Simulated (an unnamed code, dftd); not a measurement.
Reaction: C3H3N (SMILES C=CC#N) → C3H2N (SMILES [CH]=CC#N, doublet) + H (doublet) (the C-H bond breaks)
Each species at its own B3LYP-D3(BJ)/def2-TZVP minimum (unnamed code).

Quantity: bond dissociation energy (enthalpy at 298 K, B3LYP-D3(BJ) rigid-rotor harmonic-oscillator terms), in kJ/mol. UHF or UKS for unpaired electrons; spin-orbit terms are left out. Correlated methods leave the cores frozen. Rows without X2C or -DK are non-relativistic. CBS(X,Y): correlation extrapolated as X^-3, Hartree-Fock from the larger set. A bracket is a step between two methods taken in the basis named. Functionals run without relativity, which enters their misses. Double hybrids freeze cores in their MP2 part. 'core' is core correlation in cc-pwCVTZ, 'X2C' scalar relativity in cc-pVTZ-DK, both at CCSD(T). Where a partner has so few electrons that a lower coupled-cluster level is exact, that level stands in. The restricted determinant of C3H3N (C=CC#N, singlet) is unstable towards broken spin symmetry in at least one set run. The UHF reference of C3H2N ([CH]=CC#N, doublet) is spin-contaminated (<S^2> up to 0.38 over the pure value in the sets run).

| level | program | bond dissociation energy (kJ/mol) | difference against the last row |
|---|---|---|---|
| HF/cc-pVDZ | unnamed code | 345.7 | -130.0 |
| HF/cc-pVTZ | unnamed code | 349.2 | -126.5 |
| B3LYP-D4/def2-TZVPD | unnamed code + dftd4 | 467.6 | -8.1 |
| PBE0-D4/def2-TZVPD | unnamed code + dftd4 | 458.8 | -16.9 |
| CAM-B3LYP-D3(BJ)/def2-TZVPD | unnamed code + dftd3 | 469.3 | -6.4 |
| CAM-B3LYP-D4/def2-TZVPD | unnamed code + dftd4 | 469.2 | -6.5 |
| wB97M-V/def2-TZVPD | unnamed code | 474.1 | -1.6 |
| B2PLYP-D4/def2-TZVPD | unnamed code + dftd4 | 467.7 | -8.0 |
| B2PLYP/def2-TZVPD | unnamed code | 466.7 | -9.0 |
| MP2/cc-pVQZ | unnamed code | 529.8 | 54.1 |
| CCSD/cc-pVTZ | unnamed code | 468.8 | -6.9 |
| CCSDT(Q)/cc-pVDZ | unnamed code | 452.7 | -23.0 |
| CCSD(T)/CBS(cc-pVTZ,cc-pVQZ) + [CCSDT(Q) - CCSD(T)]/cc-pVDZ + core + X2C | unnamed code | 475.7 | 0.0 |
